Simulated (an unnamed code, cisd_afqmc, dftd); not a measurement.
Species: CH₂F₂, charge 0, singlet. CH2F2 (difluoromethane, SMILES C(F)F).
B3LYP-D3(BJ)/def2-TZVP minimum from the unnamed code:
```xyz
5

C      0.0044     0.0053     0.5043
F     -0.0170     1.1024    -0.3021
F      0.0119    -1.1085    -0.2792
H     -0.9025    -0.0002     1.1113
H      0.9218     0.0234     1.0951
```

Property: enthalpy of formation at 298 K (by atomisation, with harmonic B3LYP-D3(BJ) thermal terms and the atoms' measured values of the G2/97 table; no spin-orbit terms), in kcal/mol. Open shells are spin-unrestricted; no spin-orbit coupling. Cores are frozen in correlated methods. Rows without X2C or -DK are non-relativistic. AFQMC/CISD: phaseless, guided by CISD from CCSD amplitudes; bars are statistical, one sigma. Outlying blocks are dropped, and bars are widened where a walk drifts. Over all cases where full CI ran beside it in this data, AFQMC minus full CI had a median of +0.1 mEh and passed +0.4 mEh in a tenth of the cases. CBS(X,Y): correlation extrapolated as X^-3, Hartree-Fock from the larger set (Q,5: extrapolated as (X+1)exp(-9√X)). A bracket is a step between two methods taken in the basis named. Functionals run without relativity, which enters their misses. Double hybrids freeze cores in their MP2 part. 'core' is core correlation in cc-pwCVTZ, 'X2C' scalar relativity in cc-pVTZ-DK, both at CCSD(T). For partners of very few electrons the exact lower level stands in for a higher one.

Measured: -107.8 kcal/mol, -451.0 kJ/mol (Active Thermochemical Tables 1.112 (ions: stationary electron), as tabulated in the package chemicals); atomic spin-orbit terms, which the calculations lack, would raise the computed values.

```
level                                                                            program  enthalpy of formation at 298 K (kcal/mol)  error against that value
------------------------------------------------------------------------  --------------  -----------------------------------------  ------------------------
HF/cc-pVQZ                                                                       unnamed                                       19.4                     127.2
HF/cc-pV5Z                                                                       unnamed                                       19.2                     127.0
PBE0-D4/def2-TZVPD                                                       unnamed + dftd4                                     -107.7                       0.1
PBE0/def2-TZVPD                                                                  unnamed                                     -107.0                       0.8
B2PLYP-D3(BJ)/def2-TZVPD                                                 unnamed + dftd3                                     -104.1                       3.7
B2PLYP-D4/def2-TZVPD                                                     unnamed + dftd4                                     -104.0                       3.8
B2GP-PLYP-D3(BJ)/def2-TZVPD                                              unnamed + dftd3                                     -102.3                       5.5
MP2/cc-pVTZ                                                                      unnamed                                     -109.8                      -2.0
MP2/cc-pVQZ                                                                      unnamed                                     -117.2                      -9.4
CCSD/cc-pVTZ                                                                     unnamed                                      -89.4                      18.4
CCSD/CBS(cc-pVQZ,cc-pV5Z)                                                        unnamed                                     -100.0                       7.8
CCSDT(Q)/cc-pVTZ                                                                 unnamed                                      -96.7                      11.1
AFQMC/CISD/cc-pVTZ                                                            cisd_afqmc                                -96.9 ± 0.2                      10.9
CCSD(T)/CBS(cc-pVQZ,cc-pV5Z) + [CCSDT(Q) - CCSD(T)]/cc-pVDZ + core + X2C         unnamed                                     -109.4                      -1.6
CCSD(T)/CBS(cc-pVQZ,cc-pV5Z) + [CCSDT(Q) - CCSD(T)]/cc-pVTZ + core + X2C         unnamed                                     -108.9                      -1.1
```
